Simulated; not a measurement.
**How the TO(Γ) frequency of rock-salt MgSe moves with the method**

No measured value is used here.

| level (code) | value (cm⁻¹) | cell (Å³/atom) |
|---|---|---|
| LDA | ? | 19.59 |
| PBE | 172 | 20.89 |
| r²SCAN | 183 | 20.48 |
| HSE06 | 181 | 20.40 |

### Question
Some entries are withheld; supply them.

### Answer

- LDA, value (cm⁻¹): 196

Each level is taken at its own relaxed cell. Cutoffs and k meshes differ between the levels. The program's density-functional and Hartree–Fock values are scalar-relativistic unless marked +SOC, with PAW data made under PBE.
